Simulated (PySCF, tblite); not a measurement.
# C3H3NO2: Lewis adducts, NMR shifts, part 3 of 3

tblite 0.8.0 and PySCF 2.14.0. Atoms count from 0. Earlier steps stand in the parts before.

## Step 24: Lewis adducts: wB97X-D3(BJ)/ma-def2-TZVP

This step combines the energies above: geometries from PBE0-D3(BJ)/ma-def2-SVP, zero-point and thermal terms from PBE0-D3(BJ)/ma-def2-SVP.

What the job is given:

```
{"job": {"kind": "la", "atoms": [4], "partners": ["H-", "F-"], "geom": {"xc": "PBE0", "basis": "ma-def2-SVP", "d3": "d3bj", "grid": 1}, "hess": 1, "level": {"xc": "wB97X", "basis": "ma-def2-TZVP", "d3": "d3bj", "solvents": ["dichloromethane"]}}, "charge": 0, "multiplicity": 1}
N     -2.306389     1.262320    -0.544792
C     -1.539696     0.428385    -0.314872
C     -0.589316    -0.649401    -0.033763
O      0.684612    -0.395094    -0.601641
C      1.514009     0.375008     0.119128
O      1.259397     0.846216     1.186883
H     -0.512411    -0.781299     1.056775
H     -0.954085    -1.578927    -0.491463
H      2.468199     0.493586    -0.430371
```

Output (the driver's rows laid out field by field):

```text
Lewis adducts, wB97X-D3(BJ)/ma-def2-TZVP // PBE0-D3(BJ)/ma-def2-SVP

row 1
  formula                 C3H4NO2
  charge                  -1
  multiplicity            1
  smiles                  N#CCOC[O-]
  kept                    yes
  pieces                  1
  point_group             C1
  partner                 H-
  start_atom              4
  bound_to                4 C 1.125
  nearest                 4 C 1.125
  parent_bonds_kept       yes
  electronic              224.75
  enthalpy                209.97
  free_energy             180.63
  solution                dichloromethane 99.89
  partner_charge          0.044

row 2
  formula                 C3H3FNO2
  charge                  -1
  multiplicity            1
  smiles                  N#CCO[C@@H]([O-])F
  kept                    yes
  pieces                  1
  point_group             C1
  partner                 F-
  start_atom              4
  bound_to                4 C 1.498
  nearest                 4 C 1.498
  parent_bonds_kept       yes
  electronic              145.37
  enthalpy                146.33
  free_energy             110.31
  solution                dichloromethane -1.29
  partner_charge          -0.491
```

Wall time 13 min (1 thread of Intel Xeon Platinum 8488C, shared host).

Energy given off on binding (kJ/mol, gas phase, 298 K for the thermal columns):

| partner | nearest atom | electronic | enthalpy | free energy |
| --- | --- | --- | --- | --- |
| H- | C4, 1.12 Å | 224.8 | 210.0 | 180.6 |
| F- | C4, 1.50 Å | 145.4 | 146.3 | 110.3 |

Enthalpies in a continuum (kJ/mol, same sign): dichloromethane: H- 99.9, F- -1.3.

## Step 25: NMR shifts: GIAO PBE0/pcSseg-1

What the job is given:

```
{"job": {"kind": "nmr", "xc": "PBE0", "basis": "pcSseg-1", "pop": false}, "charge": 0, "multiplicity": 1}
N     -2.306389     1.262320    -0.544792
C     -1.539696     0.428385    -0.314872
C     -0.589316    -0.649401    -0.033763
O      0.684612    -0.395094    -0.601641
C      1.514009     0.375008     0.119128
O      1.259397     0.846216     1.186883
H     -0.512411    -0.781299     1.056775
H     -0.954085    -1.578927    -0.491463
H      2.468199     0.493586    -0.430371
```

Method: GIAO PBE0/pcSseg-1 NMR shielding, non-relativistic, gas phase.

Standard output:

```text
coarse grid: 8352 points
cycle   1  E = -320.6840801435  dE =  1.031e+00  |g| = 9.162e-01  |ddm| = 2.773e+00
cycle   2  E = -320.1562669494  dE =  5.278e-01  |g| = 1.866e+00  |ddm| = 1.713e+00
cycle   3  E = -320.8356585526  dE = -6.794e-01  |g| = 2.771e-01  |ddm| = 1.275e+00
cycle   4  E = -320.8484829039  dE = -1.282e-02  |g| = 9.403e-02  |ddm| = 2.000e-01
cycle   5  E = -320.8500219643  dE = -1.539e-03  |g| = 2.104e-02  |ddm| = 6.122e-02
cycle   6  E = -320.8500783541  dE = -5.639e-05  |g| = 1.291e-02  |ddm| = 1.887e-02
cycle   7  E = -320.8501110815  dE = -3.273e-05  |g| = 2.434e-03  |ddm| = 8.011e-03
cycle   8  E = -320.8501122485  dE = -1.167e-06  |g| = 5.071e-04  |ddm| = 1.775e-03
final grid: 83152 points
cycle   9  E = -320.9053639234  dE = -9.098e-06  |g| = 1.168e-02  |ddm| = 1.819e-02
cycle  10  E = -320.9053325263  dE =  3.140e-05  |g| = 1.788e-02  |ddm| = 1.468e-02
cycle  11  E = -320.9053868775  dE = -5.435e-05  |g| = 1.806e-03  |ddm| = 9.065e-03
cycle  12  E = -320.9053874667  dE = -5.892e-07  |g| = 4.097e-04  |ddm| = 1.115e-03
cycle  13  E = -320.9053874974  dE = -3.073e-08  |g| = 9.228e-05  |ddm| = 3.078e-04
cycle  14  E = -320.9053874985  dE = -1.086e-09  |g| = 5.769e-05  |ddm| = 8.592e-05
cycle  15  E = -320.9053874991  dE = -6.319e-10  |g| = 1.896e-05  |ddm| = 4.030e-05
converged SCF energy = -320.9053874991

GIAO shielding tensors (ppm)
atom      isotropic    diamagn.    paramagn.     s11        s22        s33       span
  0 N      -50.497     338.559    -389.056   -225.935   -211.312    285.756    511.691
  1 C       64.909     261.605    -196.696    -51.182    -47.897    293.805    344.987
  2 C      137.501     245.511    -108.010    110.542    132.301    169.660     59.118
  3 O      134.031     398.007    -263.975    -47.290    221.550    227.834    275.124
  4 C       20.564     248.066    -227.502    -87.602     71.920     77.375    164.977
  5 O     -125.387     401.118    -526.505   -412.692   -266.445    302.976    715.668
  6 H       26.223      28.642      -2.419     23.276     25.556     29.837      6.561
  7 H       27.196      26.819       0.377     22.668     26.677     32.242      9.574
  8 H       23.401      26.434      -3.033     19.240     23.446     27.517      8.277
```

Run time: 5.9 s. Hardware: 1 thread of Intel Xeon Platinum 8488C, shared host; peak memory 0.6 GiB.

No reference compound was run at this level, so shieldings alone are listed. Atoms listed in one row are averaged.

| atoms | environment | σ (ppm) |
| --- | --- | --- |
| C4 | ester carbonyl carbon | 20.6 |
| C1 | nitrile carbon | 64.9 |
| C2 | sp3 CH2 bonded to O, α to a nitrile | 137.5 |
| H8 | hydrogen on an ester carbonyl carbon | 23.40 |
| H6, H7 | hydrogen on an sp3 CH2 bonded to O, α to a nitrile | 26.71 |
| N0 | nitrile nitrogen | -50.5 |
| O5 | ester carbonyl oxygen | -125.4 |
| O3 | ester alkoxy oxygen | 134.0 |

## Step 26: NMR shifts (C₃H₄NO₂−): GIAO PBE0/pcSseg-1

What the job is given:

```
{"job": {"kind": "nmr", "xc": "PBE0", "basis": "pcSseg-1", "pop": false}, "charge": -1, "multiplicity": 1}
N     -2.363566     1.081730    -1.072933
C     -1.588838     0.378840    -0.568730
C     -0.623322    -0.549891     0.060576
O      0.593420    -0.592379    -0.562266
C      1.708500     0.148484     0.303283
O      1.434200     0.202330     1.550168
H     -0.469734    -0.230717     1.121725
H     -1.119506    -1.543045     0.075036
H      1.771844     1.131276    -0.249815
H      2.577438    -0.488662    -0.019845
```

Level: GIAO PBE0/pcSseg-1 NMR shielding, non-relativistic, gas phase.

Standard output:

```text
coarse grid: 8976 points
cycle   1  E = -321.2433010916  dE =  7.403e-01  |g| = 1.054e+00  |ddm| = 2.845e+00
cycle   2  E = -320.6247780767  dE =  6.185e-01  |g| = 2.019e+00  |ddm| = 4.056e+00
cycle   3  E = -321.4454120082  dE = -8.206e-01  |g| = 2.541e-01  |ddm| = 3.266e+00
cycle   4  E = -321.4544946362  dE = -9.083e-03  |g| = 1.574e-01  |ddm| = 3.214e-01
cycle   5  E = -321.4587705127  dE = -4.276e-03  |g| = 3.176e-02  |ddm| = 1.191e-01
cycle   6  E = -321.4589428715  dE = -1.724e-04  |g| = 1.653e-02  |ddm| = 3.501e-02
cycle   7  E = -321.4589942251  dE = -5.135e-05  |g| = 4.876e-03  |ddm| = 1.277e-02
cycle   8  E = -321.4589991702  dE = -4.945e-06  |g| = 4.737e-04  |ddm| = 4.159e-03
final grid: 88520 points
cycle   9  E = -321.5148927398  dE = -1.094e-05  |g| = 1.101e-02  |ddm| = 2.030e-02
cycle  10  E = -321.5148636422  dE =  2.910e-05  |g| = 1.696e-02  |ddm| = 1.953e-02
cycle  11  E = -321.5149137533  dE = -5.011e-05  |g| = 1.025e-03  |ddm| = 1.290e-02
cycle  12  E = -321.5149139585  dE = -2.052e-07  |g| = 3.266e-04  |ddm| = 1.026e-03
cycle  13  E = -321.5149139737  dE = -1.521e-08  |g| = 1.685e-04  |ddm| = 3.093e-04
cycle  14  E = -321.5149139792  dE = -5.493e-09  |g| = 4.776e-05  |ddm| = 1.208e-04
cycle  15  E = -321.5149139796  dE = -3.961e-10  |g| = 1.767e-05  |ddm| = 4.466e-05
converged SCF energy = -321.5149139796

GIAO shielding tensors (ppm)
atom      isotropic    diamagn.    paramagn.     s11        s22        s33       span
  0 N      -12.019     342.338    -354.357   -172.501   -165.655    302.100    474.601
  1 C       51.543     260.841    -209.298    -71.913    -65.337    291.880    363.792
  2 C      145.467     243.172     -97.704    104.773    155.389    176.241     71.468
  3 O      246.964     399.992    -153.029    166.730    215.194    358.967    192.237
  4 C       76.129     235.828    -159.698     27.806     85.424    115.158     87.352
  5 O      160.695     401.646    -240.951    -54.308    181.805    354.588    408.895
  6 H       25.134      27.046      -1.912     21.863     24.451     29.089      7.226
  7 H       28.548      27.738       0.810     22.270     28.374     34.999     12.729
  8 H       24.857      28.649      -3.791     19.335     24.392     30.845     11.510
  9 H       24.764      27.679      -2.915     20.026     24.299     29.966      9.940
```

It took 6.7 s on 1 thread of Intel Xeon Platinum 8488C, shared host; peak memory 0.65 GiB.

No reference compound was run at this level, so shieldings alone are listed. Atoms listed in one row are averaged.

| atoms | environment | σ (ppm) |
| --- | --- | --- |
| C1 | nitrile carbon | 51.5 |
| C4 | sp3 CH2 bonded to 2 O | 76.1 |
| C2 | sp3 CH2 bonded to O, α to a nitrile | 145.5 |
| H8, H9 | hydrogen on an sp3 CH2 bonded to 2 O | 24.81 |
| H6, H7 | hydrogen on an sp3 CH2 bonded to O, α to a nitrile | 26.84 |
| N0 | nitrile nitrogen | -12.0 |
| O5 | oxygen bonded to C | 160.7 |
| O3 | ether oxygen | 247.0 |

## Step 27: NMR shifts (C₃H₃FNO₂−): GIAO PBE0/pcSseg-1

What the job is given:

```
{"job": {"kind": "nmr", "xc": "PBE0", "basis": "pcSseg-1", "pop": false}, "charge": -1, "multiplicity": 1}
N     -2.679840     0.864320    -1.097294
C     -1.750209     0.373236    -0.607918
C     -0.608132    -0.288161     0.026344
O      0.579719     0.066664    -0.584952
C      1.707116     0.063825     0.372434
O      1.433798     0.377247     1.545001
H     -0.568055     0.006825     1.097259
H     -0.798477    -1.381223    -0.007354
H      2.492241     0.610441    -0.201998
F      2.192138    -1.347475     0.240413
```

Level: GIAO PBE0/pcSseg-1 NMR shielding, non-relativistic, gas phase.

Standard output:

```text
coarse grid: 9440 points
cycle   1  E = -420.4063139687  dE =  9.362e-01  |g| = 1.127e+00  |ddm| = 2.877e+00
cycle   2  E = -419.9490840412  dE =  4.572e-01  |g| = 1.919e+00  |ddm| = 2.407e+00
cycle   3  E = -420.6164882530  dE = -6.674e-01  |g| = 3.068e-01  |ddm| = 1.703e+00
cycle   4  E = -420.6331236477  dE = -1.664e-02  |g| = 9.835e-02  |ddm| = 2.553e-01
cycle   5  E = -420.6345207205  dE = -1.397e-03  |g| = 4.693e-02  |ddm| = 8.159e-02
cycle   6  E = -420.6349266726  dE = -4.060e-04  |g| = 1.226e-02  |ddm| = 3.643e-02
cycle   7  E = -420.6349556189  dE = -2.895e-05  |g| = 2.465e-03  |ddm| = 8.897e-03
cycle   8  E = -420.6349567657  dE = -1.147e-06  |g| = 7.332e-04  |ddm| = 2.083e-03
final grid: 94752 points
cycle   9  E = -420.7030086842  dE = -2.087e-05  |g| = 1.182e-02  |ddm| = 2.133e-02
cycle  10  E = -420.7029793959  dE =  2.929e-05  |g| = 1.765e-02  |ddm| = 1.657e-02
cycle  11  E = -420.7030321171  dE = -5.272e-05  |g| = 1.324e-03  |ddm| = 1.071e-02
cycle  12  E = -420.7030324314  dE = -3.142e-07  |g| = 4.053e-04  |ddm| = 1.014e-03
cycle  13  E = -420.7030324537  dE = -2.231e-08  |g| = 2.113e-04  |ddm| = 3.904e-04
cycle  14  E = -420.7030324622  dE = -8.493e-09  |g| = 6.904e-05  |ddm| = 1.626e-04
cycle  15  E = -420.7030324630  dE = -8.334e-10  |g| = 1.554e-05  |ddm| = 5.027e-05
converged SCF energy = -420.7030324630

GIAO shielding tensors (ppm)
atom      isotropic    diamagn.    paramagn.     s11        s22        s33       span
  0 N      -20.674     341.908    -362.582   -186.747   -169.886    294.610    481.357
  1 C       52.420     260.106    -207.686    -70.469    -63.961    291.689    362.158
  2 C      145.808     243.619     -97.811    114.719    148.797    173.908     59.189
  3 O      215.390     399.723    -184.333    104.013    201.354    340.802    236.789
  4 C       62.847     234.899    -172.052     10.241     56.892    121.409    111.167
  5 O      154.232     402.079    -247.847     71.869    127.878    262.950    191.081
  6 H       25.174      27.961      -2.787     20.550     26.156     28.816      8.266
  7 H       28.185      28.307      -0.122     22.102     27.933     34.521     12.419
  8 H       24.537      26.993      -2.456     21.291     22.440     29.880      8.590
  9 F      213.870     479.425    -265.555     84.597    147.103    409.912    325.315
```

Run time: 8.4 s. Hardware: 1 thread of Intel Xeon Platinum 8488C, shared host; peak memory 0.66 GiB.

No reference compound was run at this level, so shieldings alone are listed.

| atoms | environment | σ (ppm) |
| --- | --- | --- |
| C1 | carbon bonded to C, N | 52.4 |
| C4 | carbon bonded to F, 2 O, H | 62.8 |
| C2 | carbon bonded to C, O, 2 H | 145.8 |
| H8 | hydrogen on a carbon bonded to F, 2 O | 24.54 |
| H6 | hydrogen on a carbon bonded to C, O | 25.17 |
| H7 | hydrogen on a carbon bonded to C, O | 28.19 |
| N0 | nitrogen bonded to C | -20.7 |
| O5 | oxygen bonded to C | 154.2 |
| O3 | oxygen bonded to 2 C | 215.4 |
| F9 | fluorine bonded to C | 213.9 |

## Step 28: Spectra of the species

What the job is given:

```
{"job": {"kind": "la", "atoms": [4], "partners": ["H-", "F-"], "geom": {"xc": "PBE0", "basis": "ma-def2-SVP", "d3": "d3bj", "grid": 1}, "hess": 1, "level": {"xc": "wB97X", "basis": "ma-def2-TZVP", "d3": "d3bj", "solvents": ["dichloromethane"]}, "spectra": true}, "charge": 0, "multiplicity": 1}
N     -2.306389     1.262320    -0.544792
C     -1.539696     0.428385    -0.314872
C     -0.589316    -0.649401    -0.033763
O      0.684612    -0.395094    -0.601641
C      1.514009     0.375008     0.119128
O      1.259397     0.846216     1.186883
H     -0.512411    -0.781299     1.056775
H     -0.954085    -1.578927    -0.491463
H      2.468199     0.493586    -0.430371
```

Standard output:

```text
nmr N#CCOC=O +0: GIAO PBE0/pcSseg-1 NMR shielding, non-relativistic, gas phase
nmr N#CCOC[O-] -1: GIAO PBE0/pcSseg-1 NMR shielding, non-relativistic, gas phase
nmr N#CCO[C@@H]([O-])F -1: GIAO PBE0/pcSseg-1 NMR shielding, non-relativistic, gas phase
```

It took 21 s on 1 thread of Intel Xeon Platinum 8488C, shared host; peak memory 0.66 GiB.

This step only lists the spectra that were run on the species above.

## Step 29: Results

The summary covers parts 1 to 3.

| quantity | value |
| --- | --- |
| strongest single infrared mode (GFN2-xTB) | 1795 cm⁻¹, 485 km/mol |
| zero-point energy (GFN2-xTB) | 36.5 kcal/mol |
| point group | C1 |
| rotational constants (main isotopes) | 7.99, 2.49, 2.15 GHz |
| binding enthalpy (−ΔH), H- (wB97X-D3(BJ)/ma-def2-TZVP) | 210.0 kJ/mol |
| binding enthalpy (−ΔH), F- (wB97X-D3(BJ)/ma-def2-TZVP) | 146.3 kJ/mol |
| shieldings of C, H, N, O (PBE0/pcSseg-1, a mean where the table joins atoms) | C4 20.6, C1 64.9, C2 137.5, H8 23.4, H6 26.7, N0 -50.5, O5 -125.4, O3 134.0 ppm |

What this shows: All 21 modes are real, so the xTB geometry is a minimum. The strongest single mode, at 1795 cm⁻¹, moves mainly C4 and O5. GFN2-xTB is a fitted tight-binding method: band positions and strengths are rough. Its intensities can rank the bands wrongly. Relaxing lowered the energy by 0.037 eV in 8 steps; the close pair that moved most is O3–C4, from 1.326 to 1.342 Å (PBE0/ma-def2-SVP). At wB97X-D3(BJ)/ma-def2-TZVP the binding enthalpy (−ΔH) runs from 146.3 kJ/mol (F-) to 210.0 kJ/mol (H-). At PBE0/pcSseg-1: Shielding is most anisotropic at O5 (span 716 ppm, paramagnetic term -527 ppm).
